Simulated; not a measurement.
Input file for the program: R-CCSD(T)/aug-cc-pVDZ on CH2O2 (SMILES O=CO).

Input:
```yaml
crystal:
  periodic: [false, false, false]
  atoms:
    - {symbol: O, position_ang: [0.94392952, 0.64539657, 3.80661337]}
    - {symbol: C, position_ang: [0.10130411, -0.08622643, 4.25115348]}
    - {symbol: O, position_ang: [-0.76541025, -0.80724470, 3.53948333]}
    - {symbol: H, position_ang: [-0.06369948, -0.25671390, 5.32450900]}
    - {symbol: H, position_ang: [-0.61165143, -0.64979494, 2.58194558]}
basis:
  gaussian:
    orbitals: aug-cc-pVDZ
magnetization: {spin_polarized: false}
correlation: {method: ccsd_t, electrons: outside_noble_gas}
scf: {lower_state_search: off}
```

It printed:

```
WARN dft: RAYON_NUM_THREADS=2 ignored (pool sized by the plan → 2); use --threads N
Functional definition: HF
these checks for a lower state are left out or cut short: stability, starts, cluster_reference, orbital_swaps, neighbouring_geometries, increment
integrals: 0.09 GiB planned
844 factors; integrals over basis functions are off by at most 8.0e-4 eV
mean field: 0.15 GiB planned
mean field evaluation 1: about -5134.4428 eV, gradient 3.9e1 eV
mean field evaluation 2: about -5134.4444 eV, gradient 3.9e1 eV
mean field evaluation 4: about -5137.3788 eV, gradient 3.5e0 eV
mean field evaluation 8: about -5137.4241 eV, gradient 2.0e-1 eV
mean field -5137.42443501 eV, -188.7968657152 hartree, gradient 2.6e-6 eV, S^2 0.000000; 0 other end points of the search recorded, 0 dependent functions left out
3 core orbitals not correlated
reference -5137.42443501 eV, -188.7968657152 hartree; 9, 9 occupied and 75, 75 virtual orbitals, 844 factors
second order -14.38642015 eV of doubles, -0.00000000 eV of singles
coupled cluster: 0.28 GiB planned
cycle   1  -14.17192698 eV  change    2.1e-1 eV  update   1.0e-1
cycle   2  -14.57336254 eV  change   -4.0e-1 eV  update   3.1e-2
cycle   3  -14.68283154 eV  change   -1.1e-1 eV  update   1.7e-2
cycle   4  -14.67256352 eV  change    1.0e-2 eV  update   4.0e-3
cycle   5  -14.67021682 eV  change    2.3e-3 eV  update   1.7e-3
cycle   6  -14.67101333 eV  change   -8.0e-4 eV  update   5.2e-4
cycle   7  -14.67087828 eV  change    1.4e-4 eV  update   2.0e-4
cycle   8  -14.67073248 eV  change    1.5e-4 eV  update   6.9e-5
cycle   9  -14.67074494 eV  change   -1.2e-5 eV  update   2.8e-5
cycle  10  -14.67075525 eV  change   -1.0e-5 eV  update   1.1e-5
perturbative correction -0.51692484 eV, -0.0189966376 hartree
Total energy: -5152.61211509 eV, -189.3550026638 hartree
Checks for a lower state left out: stability, starts, cluster_reference, orbital_swaps, neighbouring_geometries, increment
```

The calculation finished and met its thresholds.

Cost: around 3 core-seconds (rough).
